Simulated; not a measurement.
Ideal-gas functions of CH5SSi, SMILES `C[SiH2][S]` radical at 800 K and 1 bar, from a frequency run at PBE0-D4/def2-TZVP.

Molar mass 77.2 g/mol, point group Cs (symmetry number 1), electronic degeneracy 2, moments of inertia 29.524, 136.474, 156.948 u Å². Harmonic wavenumbers (cm⁻¹, unscaled): 158, 178, 374, 495, 536, 675, 731, 872, 888, 914, 1273, 1442, 1448, 2185, 2208, 3051, 3135, 3148.

Use S(trans) = R[1.5 ln M + 2.5 ln T − 1.1517]; rotational temperatures θ = 24.2544 K / I; S(rot) = R[ln(√π/σ · √(T³/θAθBθC)) + 1.5]; for each mode x = 1.438777 ν̃/T, S = R[x/(eˣ − 1) − ln(1 − e⁻ˣ)] and H = RT x/(eˣ − 1); 1 cm⁻¹ = 0.0119627 kJ/mol; R = 8.31446 J/(mol·K).

Problem. By hand: the entropy, in J/(mol·K).

Solution. Translation 183.6. Rotation: θ = 0.8215, 0.1777, 0.1545 K, giving 116.4. Vibration, mode by mode: 18.80, 17.82, 11.77, 9.55, 8.93, 7.19, 6.61, 5.38, 5.25, 5.06, 3.03, 2.39, 2.37, 0.82, 0.79, 0.22, 0.20, 0.19, in all 106.4. Electronic 5.8. Sum 412.2 J/(mol·K).

Problem. By hand: H − E and G − E in kJ/mol, counted from the electronic energy.

Solution. Zero-point energy ½ × 23711 × 0.0119627 = 141.8; thermal vibration 44.8; translation, rotation and pV give 4 RT = 26.6. H − E = 213.2 kJ/mol, and G − E = 213.2 − 800 × 412.2/1000 = -116.6 kJ/mol.

Vibration gives 26 % of the entropy.

Wall times of runs on this molecule (8 atoms): PBE0-D4/def2-TZVP relaxation, 54 s; PBE0-D4/def2-TZVP vibrational analysis, 3.2 min. They ran on 2 threads (processor not recorded). The program was a development build.
